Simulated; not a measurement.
Job for the program: R-wB97M-V/def2-TZVPPD on C2H2 (SMILES C#C). Files ending in .json are basis or fitting sets from the Basis Set Exchange.

Input:
```yaml
crystal:
  periodic: [false, false, false]
  atoms:
    - {symbol: C, position_ang: [0.44855402, 0.04749817, -0.63770742]}
    - {symbol: C, position_ang: [-0.22974511, -0.02318858, 0.34725695]}
    - {symbol: H, position_ang: [1.04223418, 0.10927091, -1.51685729]}
    - {symbol: H, position_ang: [-0.81984812, -0.08466592, 1.23547585]}
basis:
  gaussian:
    orbitals: def2-TZVPPD.json
hamiltonian:
  xc: {name: wB97M-V}
scf: {lower_state_search: off}
```

The log:

```
WARN dft: RAYON_NUM_THREADS=1 ignored (pool sized by the plan → 1); use --threads N
Functional definition: wB97M-V
these checks for a lower state are left out or cut short: stability, starts, cluster_reference, orbital_swaps, neighbouring_geometries, increment
integrals: 0.02 GiB planned
466 factors; their error is unknown
integrals: 0.06 GiB planned
146 factors; integrals over basis functions are off by at most 4.1e-5 eV
mean field: 0.31 GiB planned
mean field evaluation 1: about -2101.8135 eV, gradient 3.2e1 eV
mean field evaluation 2: about -2103.2974 eV, gradient 1.9e1 eV
mean field evaluation 4: about -2104.1346 eV, gradient 1.7e-1 eV
mean field evaluation 8: about -2104.1310 eV, gradient 4.1e-1 eV
mean field evaluation 16: about -2104.1312 eV, gradient 2.9e-6 eV
mean field -2104.13119896 eV, -77.3253953305 hartree, gradient 2.9e-6 eV, S^2 0.000000; 0 other end points of the search recorded, 0 dependent functions left out
reference -2104.13123191 eV, -77.3253965412 hartree; 7, 7 occupied and 101, 101 virtual orbitals, 466 factors
Total energy: -2104.13123191 eV, -77.3253965412 hartree
Checks for a lower state left out: stability, starts, cluster_reference, orbital_swaps, neighbouring_geometries, increment
```

The calculation finished and met its thresholds.

Cost: very roughly 1.4 core-seconds.
